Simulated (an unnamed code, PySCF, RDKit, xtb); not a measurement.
# CH3O2: a search for the lowest isomer, part 2 of 2

Given the formula CH3O2 (odd number of electrons) and nothing else, which arrangement of the atoms is the most stable in the gas at 298.15 K, and what are its properties?

xtb, the unnamed code and PySCF; isolated molecules. Earlier steps stand in the parts before.

### 10 c126a at CCSD(T)/def2-TZVP

The input, input.yaml:

```yaml
crystal:
  periodic: [false, false, false]
  atoms:
    - symbol: C
      position_ang: [-2.095698, 0.347611, 0.224149]
    - symbol: O
      position_ang: [-2.986156, 0.702801, 1.120752]
    - symbol: O
      position_ang: [-1.205986, 1.352704, -0.132947]
    - symbol: H
      position_ang: [-2.657939, -0.049201, -0.668040]
    - symbol: H
      position_ang: [-1.561772, -0.560537, 0.623959]
    - symbol: H
      position_ang: [-0.593596, 1.008353, -0.791966]
basis:
  gaussian: {orbitals: def2-TZVP}
magnetization: {spin_polarized: true, initial_magnetization: 1}
correlation: {method: ccsd_t, frozen_orbitals: {C: 1, O: 1, H: 0}}
scf: {omitted_lower_state_checks: [cluster_reference]}
```

The run is started by

```
dft run input.yaml --threads 1 --pin off --max-ram 2610MiB --events-out events.jsonl --progress --plain --runs-dir runs
```

Output, cut to the lines that bear on the results:

```text
Warning: RAYON_NUM_THREADS=1 ignored (pool sized by the plan → 1); use --threads N
Functional definition: HF
  name "HF"
[...]
764 factors; integrals over basis functions are off by at most 1.0e-3 eV
[...]
mean field -5152.82069637 eV, -189.3626678844 hartree, gradient 4.2e-6 eV, S^2 0.762121; 3 other end points of the search recorded, 0 dependent functions left out
3 core orbitals not correlated: weight in the atoms' cores, before any rotation towards them, 1.000 or more for the frozen orbitals, at most 0.000 for the correlated occupied ones
reference -5152.82069637 eV, -189.3626678844 hartree; 10, 9 occupied and 98, 99 virtual orbitals, 764 factors
second order -16.08056954 eV of doubles, -0.00000000 eV of singles
cycle   1  -16.33427087 eV  change   -2.5e-1 eV  update   8.5e-2
[...]
cycle  12  -16.84215459 eV  change   -1.4e-5 eV  update   1.7e-5
perturbative correction -0.58099506 eV, -0.0213511747 hartree
Total energy: -5170.24384602 eV, -190.0029568243 hartree
Checks for a lower state left out: cluster_reference
```

Wall time 47 s (1 thread of Arm Neoverse V2, shared host); peak memory 1 GiB.

### 11 The ranking

Energies in kcal/mol from c818a; G adds the thermal terms to the CCSD(T)/def2-TZVP energy. The columns left of the relaxed level are at the tight-binding geometries.

```
label  SMILES     spin  GFN2-xTB  HF/STO-3G  r2SCAN-D4/def2-SVP  PBE0-D3(BJ)/def2-SVP  HF/def2-TZVP  MP2/def2-TZVP  CCSD(T)/def2-TZVP    G  share at equilibrium     T1
c818a  O[CH]O  doublet       0.0        0.0                 0.0                   0.0           0.0            0.0                0.0  0.0               100.0 %  0.016
c126a   [O]CO  doublet      13.2        0.5                 9.2                  10.0           2.7           17.1               10.6  9.4               < 0.1 %  0.024
```

Lowest found: c818a, `O[CH]O`, a doublet of point group C1. Bond lengths: C1–O2 1.368 Å, C1–O3 1.348 Å, O2–H4 0.963 Å, C1–H5 1.103 Å, O3–H6 0.966 Å. Angles: O2–C1–O3 112.4°, C1–O2–H4 108.4°, O2–C1–H5 117.4°, O3–C1–H5 111.7°, C1–O3–H6 107.3°.

```xyz
6

C    -1.8718    0.6051    0.4722
O    -2.5032   -0.1563   -0.4727
O    -0.6987    1.1030    0.0315
H    -3.4191   -0.2783   -0.2015
H    -1.7790    0.1806    1.4859
H    -0.8202    1.3475   -0.8953
```

### 12 Density, orbitals and dipole (PBE0/def2-TZVPD)

The input, input.yaml:

```yaml
crystal:
  periodic: [false, false, false]
  atoms:
    - symbol: C
      position_ang: [-1.871782, 0.605125, 0.472194]
    - symbol: O
      position_ang: [-2.503215, -0.156306, -0.472661]
    - symbol: O
      position_ang: [-0.698681, 1.102980, 0.031467]
    - symbol: H
      position_ang: [-3.419107, -0.278311, -0.201490]
    - symbol: H
      position_ang: [-1.778999, 0.180600, 1.485904]
    - symbol: H
      position_ang: [-0.820209, 1.347506, -0.895323]
basis:
  gaussian: {orbitals: def2-TZVPD}
total_charge: 0
magnetization: {spin_polarized: true, initial_magnetization: 1}
hamiltonian: {xc: {name: PBE0}}
output: {forces: true, orbitals: {seedname: orbitals}}
```

The run is started by

```
dft run input.yaml --threads 1 --pin off --max-ram 2610MiB --events-out events.jsonl --progress --plain --runs-dir runs
```

Output, cut to the lines that bear on the results:

```text
Warning: RAYON_NUM_THREADS=1 ignored (pool sized by the plan → 1); use --threads N
[... 2 set-up lines as earlier in the session ...]
[...]
695 factors; their error is unknown
[...]
mean field -5174.79690046 eV, -190.1702784887 hartree, gradient 3.4e-5 eV, S^2 0.753144; 0 other end points of the search recorded, 0 dependent functions left out
[...]
reference -5174.79693829 eV, -190.1702798786 hartree; 13, 12 occupied and 131, 132 virtual orbitals, 695 factors
Total energy: -5174.79693829 eV, -190.1702798786 hartree
Atom 0 at    -1.871782     0.605125     0.472194 Å, force     0.065837    -0.105122     0.565783 eV/Å
Atom 1 at    -2.503215    -0.156306    -0.472661 Å, force    -0.150623    -0.054345    -0.053114 eV/Å
Atom 2 at    -0.698681     1.102980     0.031467 Å, force    -0.035116     0.034993    -0.193035 eV/Å
Atom 3 at    -3.419107    -0.278311    -0.201490 Å, force     0.079522    -0.018131    -0.045229 eV/Å
Atom 4 at    -1.778999     0.180600     1.485904 Å, force    -0.053837     0.139368    -0.346567 eV/Å
Atom 5 at    -0.820209     1.347506    -0.895323 Å, force     0.094217     0.003236     0.072163 eV/Å
Dipole moment:    -0.316328    -0.046252    -0.052972 e Å
```

It took 5.1 s on 1 thread of Arm Neoverse V2, shared host.

### 13 Frequencies after a tight-binding relaxation (GFN2-xTB)

The input, start.xyz:

```xyz
6
c818a
C     -1.871782     0.605125     0.472194
O     -2.503215    -0.156306    -0.472661
O     -0.698681     1.102980     0.031467
H     -3.419107    -0.278311    -0.201490
H     -1.778999     0.180600     1.485904
H     -0.820209     1.347506    -0.895323
```

The run is started by

```
xtb start.xyz --gfn 2 --ohess tight --uhf 1
```

Output, cut to the lines that bear on the results:

```text
* xtb version 6.7.1
[...]
          :  # basis functions                  15          :
[...]
          :  # electrons                        19          :
[...]
          :  Hamiltonian                  GFN2-xTB          :
[...]
          :  net charge                          0          :
          :  unpaired electrons                  1          :
[...]
   *** convergence criteria satisfied after 9 iterations ***
[...]
   *** GEOMETRY OPTIMIZATION CONVERGED AFTER 13 ITERATIONS ***
[...]
   *** convergence criteria satisfied after 3 iterations ***
[...]
         ::                     SUMMARY                     ::
         :::::::::::::::::::::::::::::::::::::::::::::::::::::
         :: total energy             -11.715515175346 Eh    ::
         :: gradient norm              0.000153209313 Eh/a0 ::
         :: HOMO-LUMO gap              9.594038162800 eV    ::
         ::.................................................::
         :: SCC energy               -11.785520712008 Eh    ::
         :: -> isotropic ES            0.037669936793 Eh    ::
         :: -> anisotropic ES          0.000082018027 Eh    ::
         :: -> anisotropic XC         -0.001340630533 Eh    ::
         :: -> dispersion             -0.001465809746 Eh    ::
         :: repulsion energy           0.070005536662 Eh    ::
         :: add. restraining           0.000000000000 Eh    ::
         :: total charge              -0.000000000000 e     ::
         :::::::::::::::::::::::::::::::::::::::::::::::::::::
[...]
        10        1.0000           -0.2822253              -7.6797 (HOMO)
        11                          0.0703492               1.9143 (LUMO)
[...]
     #   Z          covCN         q      C6AA      α(0)
     1   6          2.631     0.133    25.087     8.193
     2   8          1.657    -0.408    21.001     6.186
     3   8          1.658    -0.375    20.378     6.094
     4   1          0.805     0.302     0.716     1.329
     5   1          0.925     0.028     2.617     2.530
     6   1          0.805     0.321     0.661     1.277
[...]
          | TOTAL ENERGY              -11.715515175346 Eh   |
          | TOTAL ENTHALPY            -11.669670253769 Eh   |
          | TOTAL FREE ENERGY         -11.699569627732 Eh   |
          | GRADIENT NORM               0.000153190335 Eh/α |
[...]
```

### 14 Electronic excitations (TD-B3LYP/def2-SVPD)

The input, job.py:

```python
from pyscf import gto, dft, tdscf

mol = gto.Mole()
mol.atom = '''
C     -1.871782     0.605125     0.472194
O     -2.503215    -0.156306    -0.472661
O     -0.698681     1.102980     0.031467
H     -3.419107    -0.278311    -0.201490
H     -1.778999     0.180600     1.485904
H     -0.820209     1.347506    -0.895323
'''
mol.verbose = 3
mol.spin = 1
mol.max_memory = 1860
mol.basis = 'def2-svpd'
mol.build()

calc0 = dft.UKS(mol)
calc0.xc = 'b3lyp'
calc0 = calc0.density_fit(auxbasis='def2-universal-jkfit')
calc0.grids.level = 2
calc0.max_cycle = 100
calc0.kernel()
if not calc0.converged:
    calc0 = calc0.newton().run(calc0.mo_coeff, calc0.mo_occ)

etot = calc0.e_tot
print('Final energy', etot)

td = tdscf.TDA(calc0)
td.nstates = 5
td.kernel()
td.analyze()
roots = td.e * 27.211386
osc = td.oscillator_strength()
print('state   eV      nm      f')
for i, (w, f) in enumerate(zip(roots, osc), 1):
    print('%3d %9.4f %8.1f %9.5f' % (i, w, 1239.842 / w, f))
```

The run is started by

```
OMP_NUM_THREADS=1 python job.py
```

Output:

```text
WARN: HOMO -0.144425690404432 >= LUMO -0.144425690404432

converged SCF energy = -190.168849400491  <S^2> = 0.7526618  2S+1 = 2.00266
Final energy -190.168849400491
Excitation energies (eV)
[3.74060947 4.32718491 5.09490383 6.06418465 6.57716693]

** Excitation energies and oscillator strengths **
state   eV      nm      f
  1    3.7406    331.5   0.00333
  2    4.3272    286.5   0.00155
  3    5.0949    243.3   0.00802
  4    6.0642    204.5   0.04495
  5    6.5772    188.5   0.03423
```

The roots found:

```
excited state  energy (eV)  strength
            1        3.741    0.0033
            2        4.327    0.0015
            3        5.095    0.0080
            4        6.064    0.0449
            5        6.577    0.0342
```

### 15 The cation at the same geometry (PBE0/def2-TZVPD)

The input, input.yaml:

```yaml
crystal:
  periodic: [false, false, false]
  atoms:
    - {symbol: C, position_ang: [-1.871782, 0.605125, 0.472194]}
    - {symbol: O, position_ang: [-2.503215, -0.156306, -0.472661]}
    - {symbol: O, position_ang: [-0.698681, 1.102980, 0.031467]}
    - {symbol: H, position_ang: [-3.419107, -0.278311, -0.201490]}
    - {symbol: H, position_ang: [-1.778999, 0.180600, 1.485904]}
    - {symbol: H, position_ang: [-0.820209, 1.347506, -0.895323]}
basis:
  gaussian:
    orbitals: def2-TZVPD
total_charge: 1
hamiltonian:
  xc: pbe0
```

The run is started by

```
dft run input.yaml --threads 1 --pin off --max-ram 2610MiB --events-out events.jsonl --progress --plain --runs-dir runs
```

Output, cut to the lines that bear on the results:

```text
Warning: RAYON_NUM_THREADS=1 ignored (pool sized by the plan → 1); use --threads N
[... 7 set-up lines as earlier in the session ...]
695 factors; their error is unknown
mean field evaluation 1: about -5155.4188 eV, gradient 8.7e1 eV
mean field evaluation 2: about -5134.6676 eV, gradient 1.4e2 eV
mean field evaluation 4: about -5166.9657 eV, gradient 6.4e0 eV
mean field evaluation 8: about -5167.0412 eV, gradient 4.8e-1 eV
mean field evaluation 16: about -5167.0415 eV, gradient 1.4e-5 eV
mean field -5167.04151965 eV, -189.8852735006 hartree, gradient 1.4e-5 eV, S^2 0.000000; 0 other end points of the search recorded, 0 dependent functions left out
reference -5167.04154865 eV, -189.8852745663 hartree; 12, 12 occupied and 132, 132 virtual orbitals, 695 factors
Total energy: -5167.04154865 eV, -189.8852745663 hartree
```

Wall time 2.4 s (1 thread of Arm Neoverse V2, shared host).

Difference from the parent: 7.76 eV. Only this spin of the product was run; a higher spin can lie lower.

### 16 The anion at the same geometry (PBE0/def2-TZVPD)

Edit input.yaml of step 15 so:

```diff
@@ -10,6 +10,5 @@
 basis:
-  gaussian:
-    orbitals: def2-TZVPD
-total_charge: 1
-hamiltonian:
-  xc: pbe0
+  gaussian: {orbitals: def2-TZVPD}
+total_charge: -1
+hamiltonian: {xc: {name: PBE0}}
+scf: {lower_state_search: "off"}
```

The run is started by

```
dft run input.yaml --threads 1 --pin off --max-ram 2610MiB --events-out events.jsonl --progress --plain --runs-dir runs
```

Output, cut to the lines that bear on the results:

```text
Warning: RAYON_NUM_THREADS=1 ignored (pool sized by the plan → 1); use --threads N
[... 2 set-up lines as earlier in the session ...]
[...]
695 factors; their error is unknown
[...]
a density is far from that of the atoms, so the factors are made again for it
1003 factors; integrals over basis functions are off by at most 8.5e-4 eV
mean field -5173.56830720 eV, -190.1251285190 hartree, gradient 1.6e-6 eV, S^2 0.000000; 0 other end points of the search recorded, 0 dependent functions left out
reference -5173.56833077 eV, -190.1251293853 hartree; 13, 13 occupied and 131, 131 virtual orbitals, 1003 factors
Total energy: -5173.56833077 eV, -190.1251293853 hartree
Checks for a lower state left out: stability, starts, cluster_reference, orbital_swaps, neighbouring_geometries, increment
```

Wall time 3.9 s (1 thread of Arm Neoverse V2, shared host).

Parent less the species with the added electron: -1.23 eV. The extra electron isn't bound at this geometry, so the number measures the basis, not the molecule.

### 17 The quartet at the same geometry (PBE0/def2-TZVPD)

Edit input.yaml of step 16 so:

```diff
@@ -10,5 +10,8 @@
 basis:
-  gaussian: {orbitals: def2-TZVPD}
-total_charge: -1
-hamiltonian: {xc: {name: PBE0}}
-scf: {lower_state_search: "off"}
+  gaussian:
+    orbitals: def2-TZVPD
+magnetization:
+  spin_polarized: true
+  initial_magnetization: 3
+hamiltonian:
+  xc: pbe0
```

The run is started by

```
dft run input.yaml --threads 1 --pin off --max-ram 2610MiB --events-out events.jsonl --progress --plain --runs-dir runs
```

Output, cut to the lines that bear on the results:

```text
Warning: RAYON_NUM_THREADS=1 ignored (pool sized by the plan → 1); use --threads N
[... 7 set-up lines as earlier in the session ...]
695 factors; their error is unknown
mean field evaluation 1: about -5164.8025 eV, gradient 2.4e1 eV
mean field evaluation 2: about -5162.9569 eV, gradient 3.3e1 eV
mean field evaluation 4: about -5166.9451 eV, gradient 2.5e0 eV
mean field evaluation 8: about -5167.0066 eV, gradient 3.1e-1 eV
mean field evaluation 16: about -5167.0153 eV, gradient 4.8e-3 eV
mean field evaluation 32: about -5166.8288 eV, gradient 1.7e0 eV
mean field -5167.01534462 eV, -189.8843115858 hartree, gradient 1.4e-5 eV, S^2 3.757163; 3 other end points of the search recorded, 0 dependent functions left out
reference -5167.01537798 eV, -189.8843128121 hartree; 14, 11 occupied and 130, 133 virtual orbitals, 695 factors
Total energy: -5167.01537798 eV, -189.8843128121 hartree
```

Wall time 7.8 s (1 thread of Arm Neoverse V2, shared host).

It lies 7.78 eV above the doublet.

### 18 Stability of the SCF solution (PBE0/def2-SVP)

The input, run.py:

```python
# O[CH]O
from pyscf import gto, dft

mol = gto.Mole()
mol.atom = [
    ('C', (-1.871782, 0.605125, 0.472194)),
    ('O', (-2.503215, -0.156306, -0.472661)),
    ('O', (-0.698681, 1.102980, 0.031467)),
    ('H', (-3.419107, -0.278311, -0.201490)),
    ('H', (-1.778999, 0.180600, 1.485904)),
    ('H', (-0.820209, 1.347506, -0.895323)),
]
mol.verbose = 3
mol.spin = 1
mol.charge = 0
mol.basis = 'def2-svp'
mol.max_memory = 1860
mol.build()

mf = dft.UKS(mol, xc='pbe0')
mf = mf.density_fit(auxbasis='def2-universal-jkfit')
mf.max_cycle = 100
mf.grids.level = 3
mf.kernel()
if not mf.converged:
    mf = mf.newton().run(mf.mo_coeff, mf.mo_occ)

e_final = mf.e_tot
print('Final energy', e_final)
mo_i, mo_e, stable_i, stable_e = mf.stability(internal=True, external=True, return_status=True)
print('stable: internal', stable_i, 'external', stable_e)
```

The run is started by

```
OMP_NUM_THREADS=1 python run.py
```

Output:

```text
WARN: HOMO -0.135725002966398 >= LUMO -0.135725002966396

converged SCF energy = -189.93978907909  <S^2> = 0.7524114  2S+1 = 2.0024099
Final energy -189.93978907908956
<class 'pyscf.df.df_jk.DFUKS'> wavefunction is stable in the internal stability analysis
<class 'pyscf.df.df_jk.DFUKS'> wavefunction is stable in the real -> complex stability analysis
<class 'pyscf.df.df_jk.DFUKS'> wavefunction has an UHF/UKS -> GHF/GKS instability
stable: internal True external False
```

The stability test raises a flag; for an open shell a flag towards a general spinor solution can be the free rotation of the spin.

### 19 Summary of results

This closing draws on all 2 parts.

```
                                                       quantity                                                                  value
                                         lowest structure found                                                    O[CH]O, doublet, C1
                                                  next finalist                               [O]CO, doublet, 9.4 kcal/mol higher in G
                      share at equilibrium, among the finalists                                                                100.0 %
                                                         funnel  5 starts, 4 minima at GFN2-xTB, 4 screening runs, 3 relaxed, 2 ranked
harmonic wavenumbers, lowest and highest (PBE0-D3(BJ)/def2-SVP)                                                      287 and 3899 cm⁻¹
                            rotational constants, same geometry                                             1.913, 0.3673, 0.3154 cm⁻¹
                                dipole moment (PBE0/def2-TZVPD)                                                                 1.56 D
           HOMO energy (highest over α and β) (PBE0/def2-TZVPD)                                                               -5.03 eV
            LUMO energy (lowest over α and β) (PBE0/def2-TZVPD)                                                               -0.46 eV
                         lowest excitation (TD-B3LYP/def2-SVPD)                                                    3.74 eV (f = 0.003)
                   strongest of the states computed, same level                                                    6.06 eV (f = 0.045)
             vertical ionisation energy (to the singlet cation)                                                                7.76 eV
                                     vertical electron affinity                     -1.23 eV (unbound: the value depends on the basis)
                                  vertical quartet less doublet                                                               +7.78 eV
```

What this shows: The lowest structure found is `O[CH]O`. Among the finalists first place is clear (9.4 kcal/mol); structures outside the list aren't covered. GFN2-xTB, HF/STO-3G, r2SCAN-D4/def2-SVP, PBE0-D3(BJ)/def2-SVP, HF/def2-TZVP and MP2/def2-TZVP already put its bonding pattern lowest among the structures in one piece. The stability test raises a flag; for an open shell a flag towards a general spinor solution can be the free rotation of the spin. Lowest found is not proven lowest: the search is finite, and each finalist counts with one conformer. Patterns outside the rules of the enumeration were met only by chance.
